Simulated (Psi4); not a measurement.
# r2SCAN/def2-TZVPP (density fitting, sweep point 8) run of HNCO (isocyanic acid)

Aim: a single-point energy of HNCO (isocyanic acid). 

The calculation is run with Psi4 1.11.

7 further runs of the same task are left out: 7 set aside as unsound or not needed.

## Step 1: The molecule

HNCO: 4 atoms, total charge 0, spin state singlet. As SMILES, `N=C=O`. Geometry: relaxed at PBE0-D4/def2-TZVP.

Bond lengths: N1–C2 1.208 Å, C2–O3 1.161 Å, N1–H4 1.004 Å. Angles: N1–C2–O3 173.0°, C2–N1–H4 125.4°.

## Step 2: The energy at r2SCAN/def2-TZVPP (density fitting, sweep point 8)

The input, chno.dat:

```
memory 1600 MB

molecule {
  0 1
  N      0.505000    -0.390800    -0.422600
  C     -0.462300     0.160800     0.046400
  O     -1.461800     0.645200     0.383400
  H      1.419000    -0.415200    -0.007200
  symmetry c1
}

set globals {
  basis def2-TZVPP
  scf_type df
  guess sadno
}

energy('r2scan')
print_variables()
```

On the command line:

```sh
$ psi4 chno.dat chno.out -n 1
```

chno.out:

```text
[...]
  Running in c1 symmetry.
[...]
  Nuclear repulsion =   59.480594069378860
[...]
  Multiplicity = 1
[...]
  Nalpha       = 11
  Nbeta        = 11
[...]
    Number of basis functions: 107
[...]
   @DF-RKS iter   1:  -167.69177992877306   -1.67692e+02   1.59098e-02 ADIIS/DIIS
[...]
   @DF-RKS iter  10:  -168.67193775596232   -7.51913e-08   3.51868e-07 DIIS
[...]
    Orbital Energies [Eh]
    ---------------------
    Doubly Occupied:
       1A    -19.009554     2A    -14.187591     3A    -10.173166
       4A     -1.083984     5A     -0.915919     6A     -0.578145
       7A     -0.478949     8A     -0.437709     9A     -0.433878
      10A     -0.307293    11A     -0.282439
[...]
  @DF-RKS Final Energy:  -168.67193775596232
   => Energetics <=
    Nuclear Repulsion Energy =             59.4805940693788600
    One-Electron Energy =                -346.7543750378258665
    Two-Electron Energy =                 139.7990040642887379
    DFT Exchange-Correlation Energy =     -21.1971608518040497
    Empirical Dispersion Energy =           0.0000000000000000
    VV10 Nonlocal Energy =                  0.0000000000000000
    Total Energy =                       -168.6719377559623183
[...]
 Multipole Moments:
 ------------------------------------------------------------------------------------
     Multipole            Electronic (a.u.)      Nuclear  (a.u.)        Total (a.u.)
 ------------------------------------------------------------------------------------
 L = 1.  Multiply by 2.5417464519 to convert [e a0] to [Debye]
 Dipole X            :         -0.9841139            1.7679693            0.7838555
 Dipole Y            :          0.4400210           -0.5238936           -0.0838726
 Dipole Z            :          0.2677357           -0.0203745            0.2473612
 Magnitude           :                                                    0.8262273
[...]
```

It took 7.8 s on 1 thread of Intel Xeon Platinum 8488C (Sapphire Rapids), shared host; peak memory 0.81 GiB.

## Step 3: Outcome

Level: r2SCAN/def2-TZVPP (density fitting, sweep point 8).

| quantity | value |
| --- | --- |
| total energy | -168.67194 Eh |
| dipole moment | 2.10 D |
| HOMO energy | -7.69 eV |
| LUMO energy | -0.55 eV |
| HOMO–LUMO gap | 7.14 eV |
